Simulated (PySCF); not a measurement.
Stepwise substitution at one centre (B Cl-CH3). Gas-phase values, no solvent. Strings in code marks are SMILES.

The T1 excitation (TDA) from two functionals at the same geometries (PBE0-D4/def2-TZVP), both in PySCF: PBE-D3(BJ)/def2-TZVP and PBE0-D4/def2-TZVP. Excitations are Tamm–Dancoff values on a coarser integration grid. The basis has no diffuse functions, so Rydberg states are missing or too high.

| species | PBE-D3(BJ)/def2-TZVP (eV) | PBE0-D4/def2-TZVP (eV) |
|---|---|---|
| 0 of 3 Cl replaced by CH3 (`ClB(Cl)Cl`) | 4.93 | 5.52 |
| 1 of 3 Cl replaced by CH3 | 5.22 | 5.76 |
| 2 of 3 Cl replaced by CH3 (`CB(C)Cl`) | 5.01 | 5.46 |
| 3 of 3 Cl replaced by CH3 | 5.58 | 5.92 |

Over these rows, drawn at random from the members with no instability flagged (it was tested for open shells, ions and some series alone), PBE minus PBE0-D4: mean -0.48 eV, from -0.59 eV to -0.34 eV.
